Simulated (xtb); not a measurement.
xtb input:

```bash
xtb mol.xyz --gfnff --opt tight --chrg 0 --uhf 1
```
mol.xyz:
```
5

C      0.05100638    -0.58378700    -0.01181402
C      0.04460873     0.71726049     0.01788006
H     -0.87346485    -1.16381706    -0.05413951
H      0.97198321    -1.16021184     0.00382948
H     -0.67220906     1.52318793     0.01391380
```

Task: Which total energy does the run end on?

Result: -0.72723 Eh (GFN-FF).
